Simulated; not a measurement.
# S3 (charge -2): harmonic frequencies at the relaxed geometry, by script

At which frequencies does S3 (charge -2) vibrate? Wanted for S3 (charge -2): harmonic frequencies at the relaxed geometry. SMILES: [S-]S[S-].

Program: an electronic-structure code through its Python package. Level of theory: B3LYP/def2-SVP. These are calculated values, not measurements.

### 1 Starting point

Bond lengths: S1–S2 2.060 Å, S2–S3 2.060 Å. Angles: S1–S2–S3 104.9°.

The script holds or builds the structure itself.

### 2 The script

Contents of s3.py:

```python
import dft as az
import numpy as np

geometry_ang = [
    ("S", [-1.6326, -0.4206, 0.0]),
    ("S", [-0.001, 0.837, 0.0]),
    ("S", [1.6337, -0.4165, 0.0]),
]
s3 = az.Crystal.molecule()
for symbol, xyz in geometry_ang:
    s3 = s3.atom(symbol, xyz)

calculation = (
    s3.calculation()
    .basis(gaussian="def2-SVP")
    .functional("B3LYP")
    .charge(-2)
)
symbols = [site.symbol for site in s3.cartesian_sites]
start = np.array([site.position_ang for site in s3.cartesian_sites], dtype=float)
report = calculation.relax(force_tolerance=0.003).run(threads=1).report
end = np.array(report["positions_ang"])

print("final positions (A) and the move of each atom")
for symbol, xyz, old in zip(symbols, end, start):
    print(f"{symbol:2s} {xyz[0]:10.5f} {xyz[1]:10.5f} {xyz[2]:10.5f}   {np.linalg.norm(xyz - old):7.4f}")

minimum = az.Crystal.molecule()
for symbol, place in zip(symbols, end):
    minimum = minimum.atom(symbol, place.tolist())
vibrating = (
    minimum.calculation()
    .basis(gaussian="def2-SVP")
    .functional("B3LYP")
    .charge(-2)
    .phonons(temperatures=(298.15, 498.15, 100))
)
vib = vibrating.run(threads=1).report["vibrations"]
sums = vib["harmonic_sums"]
modes = [m["omega_inv_cm"] for m in sums["modes_at_gamma"] if m["rigid_motion"] == "no"]
print("frequencies (1/cm):", " ".join(f"{w:.0f}" for w in modes))
print("imaginary modes:", sum(w < 0 for w in modes), " zero-point energy:", round(sums["zero_point_energy_ev"], 4), "eV")
print("T (K)   F_vib (eV)   S_vib (meV/K)   C_vib (meV/K)")
for row in zip(sums["temperatures_k"], sums["vibrational_free_energy_ev"], vib["entropy_ev_per_k"], vib["heat_capacity_ev_per_k"]):
    print(f"{row[0]:6.1f} {row[1]:11.4f} {1000 * row[2]:13.4f} {1000 * row[3]:15.4f}")
```

### 3 What the engine is handed

The package turns the script's settings into the engine's input (first run):

```yaml
crystal:
  periodic: [false, false, false]
  atoms:
    - { symbol: S, position_ang: [-1.6326, -0.4206, 0.0] }
    - { symbol: S, position_ang: [-0.001, 0.837, 0.0] }
    - { symbol: S, position_ang: [1.6337, -0.4165, 0.0] }
basis:
  gaussian:
    orbitals: def2-SVP
hamiltonian:
  xc: b3lyp
total_charge: -2.0
relax:
  f_tol: 0.003
```

### 4 Launch

Started as:

```bash
> python s3.py
```

Output:

```text
final positions (A) and the move of each atom
S    -1.86445   -0.37743    0.00000    0.2358
S    -0.00091    0.75008   -0.00000    0.0869
S     1.86545   -0.37276   -0.00000    0.2358
frequencies (1/cm): 178 383 399
imaginary modes: 0  zero-point energy: 0.0596 eV
T (K)   F_vib (eV)   S_vib (meV/K)   C_vib (meV/K)
 298.1      0.0370        0.1880          0.2101
 398.1      0.0149        0.2518          0.2295
 498.1     -0.0130        0.3044          0.2394
```

It took 15 s on 1 thread of Arm Neoverse V1, shared host; peak memory 0.18 GiB.

### 5 What changed from run to run

The engine's inputs for the other runs:

Run 2, against run 1:

```diff
@@ -4,3 +4,3 @@
-    - { symbol: S, position_ang: [-1.6326, -0.4206, 0.0] }
-    - { symbol: S, position_ang: [-0.001, 0.837, 0.0] }
-    - { symbol: S, position_ang: [1.6337, -0.4165, 0.0] }
+    - { symbol: S, position_ang: [-1.864446267094612, -0.37742814010058773, 4.4053622939127377e-13] }
+    - { symbol: S, position_ang: [-0.00090625779956521, 0.7500841999496264, -1.1212711989485195e-13] }
+    - { symbol: S, position_ang: [1.8654525248941771, -0.3727560598490386, -3.284091094964218e-13] }
@@ -13,2 +13,5 @@
-relax:
-  f_tol: 0.003
+phonons:
+  temperatures:
+    t_min: 298.15
+    t_max: 498.15
+    t_step: 100.0
```

### 6 What each run gave

One row for each of the 2 runs:

| run | kind of run | energy from run 1 (eV) | SCF cycles in all | CPU time (s) |
| --- | --- | --- | --- | --- |
| 1 | relaxation | 0.0000 | 66 | 7.6 |
| 2 | phonons | 0.0000 | 58 | 6.2 |

### 7 Path of the relaxation of run 1

The steps of the relaxation:

| step | E - E(step 1) (eV) | largest force component (eV/Å) |
| --- | --- | --- |
| 1 | 0.0000 | 1.8651 |
| 2 | -0.3246 | 0.3216 |
| 3 | -0.3349 | 0.0984 |
| 4 | -0.3359 | 0.0155 |
| 5 | -0.3360 | 0.0027 |

Step 1 is the start.

Before: Bond lengths: S1–S2 2.060 Å, S2–S3 2.060 Å. Angles: S1–S2–S3 104.9°.

After: Bond lengths: S1–S2 2.178 Å, S2–S3 2.178 Å. Angles: S1–S2–S3 117.8°.

### 8 Harmonic frequencies

Frequencies (cm⁻¹; negative: imaginary): 178, 383, 399.

### 9 Outcome

```
                             quantity        value
                        runs compared            2
     moves of the relaxation of run 1            4
               energy gained in run 1     0.336 eV
last largest force component of run 1  0.0027 eV/Å
                    highest frequency     399 cm⁻¹
                      imaginary modes            0
                    zero-point energy     0.060 eV
```

**Reading.** Run 1: The relaxation took 4 moves; the largest shift is 0.236 Å. All frequencies are real, so the geometry is a minimum. The values are harmonic; measured fundamentals also hold anharmonic shifts, mostly downward for stretches. The frequencies are harmonic and unscaled, in a modest basis. b3lyp holds the VWN-RPA fit, as in Gaussian; the form of ORCA and Turbomole is b3lyp5. Anions want diffuse functions, which this basis lacks.

A small anion of this charge may not be bound in the gas phase; the finite basis can hold electrons that would leave.
